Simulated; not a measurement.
# MgNH2 (SMILES [NH2][Mg]): a chain of runs

We compute a point of an energy scan (UMP2/x2c-SVPall), then a point of an energy scan (UMP2/x2c-SVPall), then a point of an energy scan (UMP2/x2c-SVPall), then a point of an energy scan (UMP2/x2c-SVPall), then the energy along one coordinate (UMP2/x2c-SVPall) of MgNH2. 

The results are computed with an electronic-structure code.

## (1) The system as given

MgNH2: 4 atoms, total charge 0, spin state doublet. As SMILES, `[NH2][Mg]`. Geometry: relaxed at PBE0-D4/def2-TZVP.

Bond lengths: N1–Mg2 1.898 Å, N1–H3 1.010 Å, N1–H4 1.010 Å. Angles: Mg2–N1–H3 126.3°, Mg2–N1–H4 126.3°, H3–N1–H4 107.4°.

## (2) A point of an energy scan at UMP2/x2c-SVPall (sfX2C, held atoms (3, 1), held distance 0.9092 angstrom) (run 1)

molecule.yaml

```yaml
crystal:
  periodic: [false, false, false]
  atoms:
    - {symbol: N, position_ang: [-0.135800, -0.005100, -0.096000]}
    - {symbol: Mg, position_ang: [1.484600, -0.114400, 0.885900]}
    - {symbol: H, position_ang: [-0.988500, -0.510500, 0.099100]}
    - {symbol: H, position_ang: [-0.304600, 0.569700, -0.909400]}
basis:
  gaussian:
    orbitals: x2c-SVPall.json
magnetization:
  spin_polarized: true
  initial_magnetization: 1
correlation:
  method: mp2
relax:
  max_steps: 60
  constraints: [{distance: [2, 0], at: 0.9092}]
```

The basis set x2c-SVPall is read from a file made from the Basis Set Exchange's data (not shown).

Launch:

```
$ dft run molecule.yaml --threads 1 --pin off --max-ram 2610MiB --events-out events.jsonl --progress --plain --runs-dir runs
```

Log:

```text
Warning: RAYON_NUM_THREADS=1 ignored (pool sized by the plan → 1); use --threads N
The last accepted step is kept in runs//last_step.txt (removed where the run ends without a failure and the disk answers)
[... 41 lines left out ...]
2 core orbitals not correlated: weight in the atoms' cores, before any rotation towards them, 1.000 or more for the frozen orbitals, at most 0.000 for the correlated occupied ones
[... 29 lines left out ...]
Dipole moment:     0.072839     0.004229     0.032514 e Å
Checks for a lower state left out: cluster_reference
```

Run time: 4.8 s. Hardware: 1 thread of Intel Xeon Platinum 8488C (Sapphire Rapids), shared host; peak memory 0.11 GiB.

## (3) A point of an energy scan at UMP2/x2c-SVPall (sfX2C, held atoms (3, 1), held distance 1.0102 angstrom) (run 2)

molecule.yaml

```yaml
crystal:
  periodic: [false, false, false]
  atoms:
    - {symbol: "N", position_ang: [-0.170208, -0.029275, -0.082945]}
    - {symbol: Mg, position_ang: [1.484743, -0.114005, 0.885369]}
    - {symbol: H, position_ang: [-0.945727, -0.475906, 0.077481]}
    - {symbol: H, position_ang: [-0.313108, 0.558886, -0.900305]}
basis:
  gaussian:
    orbitals: x2c-SVPall.json
magnetization:
  spin_polarized: true
  initial_magnetization: 1
correlation:
  method: mp2
relax:
  max_steps: 60
  constraints: [{distance: [2, 0], at: 1.0102}]
```

The basis set x2c-SVPall is read from a file made from the Basis Set Exchange's data (not shown).

Launch:

```
$ dft run molecule.yaml --threads 1 --pin off --max-ram 2610MiB --events-out events.jsonl --progress --plain --runs-dir runs
```

Log (excerpt; [...] marks lines left out):

```text
Warning: RAYON_NUM_THREADS=1 ignored (pool sized by the plan → 1); use --threads N
[... 1 set-up line as earlier in the session ...]
[... 41 lines left out ...]
2 core orbitals not correlated: weight in the atoms' cores, before any rotation towards them, 1.000 or more for the frozen orbitals, at most 0.000 for the correlated occupied ones
[... 29 lines left out ...]
Dipole moment:     0.063050    -0.003788     0.037581 e Å
Checks for a lower state left out: cluster_reference
```

Wall time 4.2 s (1 thread of Intel Xeon Platinum 8488C (Sapphire Rapids), shared host); peak memory 0.11 GiB.

## (4) A point of an energy scan at UMP2/x2c-SVPall (sfX2C, held atoms (3, 1), held distance 1.1618 angstrom) (run 3)

input.yaml

```yaml
crystal:
  periodic: [false, false, false]
  atoms:
    - {symbol: "N", position_ang: [-0.137278, -0.006467, -0.094650]}
    - {symbol: Mg, position_ang: [1.500373, -0.116103, 0.896163]}
    - {symbol: H, position_ang: [-0.994000, -0.507877, 0.092750]}
    - {symbol: H, position_ang: [-0.313395, 0.570148, -0.914663]}
basis:
  gaussian:
    orbitals: x2c-SVPall.json
magnetization:
  spin_polarized: true
  initial_magnetization: 1
correlation:
  method: mp2
relax:
  max_steps: 60
  constraints: [{distance: [2, 0], at: 1.1618}]
```

The basis set x2c-SVPall is read from a file made from the Basis Set Exchange's data (not shown).

Launch:

```
$ dft run input.yaml --threads 1 --pin off --max-ram 2610MiB --events-out events.jsonl --progress --plain --runs-dir runs
```

Log:

```text
Warning: RAYON_NUM_THREADS=1 ignored (pool sized by the plan → 1); use --threads N
[... 1 set-up line as earlier in the session ...]
[... 14 lines left out ...]
2 core orbitals not correlated: weight in the atoms' cores, before any rotation towards them, 1.000 or more for the frozen orbitals, at most 0.000 for the correlated occupied ones
[... 26 lines left out ...]
2 core orbitals not correlated: weight in the atoms' cores, before any rotation towards them, 1.000 or more for the frozen orbitals, at most 0.000 for the correlated occupied ones
[... 20 lines left out ...]
Dipole moment:     0.057423    -0.013933     0.047490 e Å
Checks for a lower state left out: cluster_reference
```

It took 3.3 s on 1 thread of Intel Xeon Platinum 8488C (Sapphire Rapids), shared host; peak memory 0.11 GiB.

## (5) A point of an energy scan at UMP2/x2c-SVPall (sfX2C, held atoms (3, 1), held distance 1.3133 angstrom) (run 4)

run.yaml

```yaml
crystal:
  periodic: [false, false, false]
  atoms:
    - {symbol: N, position_ang: [-0.084660, 0.033043, -0.117193]}
    - {symbol: Mg, position_ang: [1.518333, -0.124235, 0.915789]}
    - {symbol: H, position_ang: [-1.057726, -0.555727, 0.120027]}
    - {symbol: H, position_ang: [-0.320247, 0.586619, -0.939023]}
basis:
  gaussian: {orbitals: x2c-SVPall.json}
magnetization: {spin_polarized: true, initial_magnetization: 1}
correlation: {method: mp2}
relax: {max_steps: 60, constraints: [{distance: [2, 0], at: 1.3133}]}
```

The basis set x2c-SVPall is read from a file made from the Basis Set Exchange's data (not shown).

Launch:

```
$ dft run run.yaml --threads 1 --pin off --max-ram 2610MiB --events-out events.jsonl --progress --plain --runs-dir runs
```

Log (excerpt; [...] marks lines left out):

```text
Warning: RAYON_NUM_THREADS=1 ignored (pool sized by the plan → 1); use --threads N
[... 1 set-up line as earlier in the session ...]
[... 42 lines left out ...]
2 core orbitals not correlated: weight in the atoms' cores, before any rotation towards them, 1.000 or more for the frozen orbitals, at most 0.000 for the correlated occupied ones
[... 29 lines left out ...]
Dipole moment:     0.060613    -0.023846     0.061668 e Å
Checks for a lower state left out: cluster_reference
```

It took 5.4 s on 1 thread of Intel Xeon Platinum 8488C (Sapphire Rapids), shared host; peak memory 0.11 GiB.

## (6) The energy along one coordinate at UMP2/x2c-SVPall (sfX2C, held atoms (3, 1), held distance 1.5154 angstrom) (run 5)

run.yaml

```yaml
crystal:
  periodic: [false, false, false]
  atoms:
    - {symbol: "N", position_ang: [-0.026038, 0.084413, -0.151560]}
    - {symbol: Mg, position_ang: [1.521349, -0.143986, 0.942304]}
    - {symbol: H, position_ang: [-1.100396, -0.604130, 0.158955]}
    - {symbol: H, position_ang: [-0.339216, 0.603403, -0.970099]}
basis:
  gaussian:
    orbitals: x2c-SVPall.json
magnetization:
  spin_polarized: true
  initial_magnetization: 1
correlation:
  method: mp2
relax:
  max_steps: 60
  constraints: [{distance: [2, 0], at: 1.5154}]
```

The basis set x2c-SVPall is read from a file made from the Basis Set Exchange's data (not shown).

Launch:

```
$ dft run run.yaml --threads 1 --pin off --max-ram 2610MiB --events-out events.jsonl --progress --plain --runs-dir runs
```

Log:

```text
Warning: RAYON_NUM_THREADS=1 ignored (pool sized by the plan → 1); use --threads N
[... 1 set-up line as earlier in the session ...]
[... 109 lines left out ...]
2 core orbitals not correlated: weight in the atoms' cores, before any rotat
[... 99 lines left out ...]
2 core orbitals not correlated: weight in the atoms' cores, before any rotation towards them, 1.000 or more for the frozen orbitals, at most 0.000 for the correlated occupied ones
[... 6 lines left out ...]
Error: geometry relaxation did not converge after 60 steps: max|allowed force component| = 3.80e0 eV/Å (threshold 1.0e-2). Raise `relax.max_steps` over both its present limit and 60, loosen `relax.f_tol`, or start from a geometry closer to equilibrium. Where this run's directory can be resumed (`checkpoint.write`), a resume goes on for up to `relax.max_steps` more
```

Wall time 57 s (1 thread of Intel Xeon Platinum 8488C (Sapphire Rapids), shared host); peak memory 0.11 GiB.

The run stopped without converging.

## (7) Outcome

| quantity | value |
| --- | --- |
| run 1, UMP2/x2c-SVPall: total energy | -255.62154 Eh |
| run 1, UMP2/x2c-SVPall: dipole moment (correlated density) | 0.38 D |
| run 1, UMP2/x2c-SVPall: correlation energy (2 core orbitals frozen) | -198.8 mEh |
| run 1, UMP2/x2c-SVPall: ⟨S²⟩ of the reference determinant | 0.751 |
| run 2, UMP2/x2c-SVPall: total energy | -255.63406 Eh |
| run 2, UMP2/x2c-SVPall: dipole moment (correlated density) | 0.35 D |
| run 2, UMP2/x2c-SVPall: correlation energy (2 core orbitals frozen) | -201.0 mEh |
| run 3, UMP2/x2c-SVPall: total energy | -255.62121 Eh |
| run 3, UMP2/x2c-SVPall: dipole moment (correlated density) | 0.36 D |
| run 3, UMP2/x2c-SVPall: correlation energy (2 core orbitals frozen) | -204.2 mEh |
| run 4, UMP2/x2c-SVPall: total energy | -255.59313 Eh |
| run 4, UMP2/x2c-SVPall: dipole moment (correlated density) | 0.43 D |
| run 4, UMP2/x2c-SVPall: correlation energy (2 core orbitals frozen) | -207.0 mEh |
| run 5, UMP2/x2c-SVPall | no result (not converged) |

**Reading.** Mulliken charges (run 1, UMP2/x2c-SVPall) run from -0.59 on N1 to +0.40 on Mg2. Mulliken charges (run 4, UMP2/x2c-SVPall) run from -0.66 on N1 to +0.41 on Mg2. 1 of the 5 runs did not end normally.
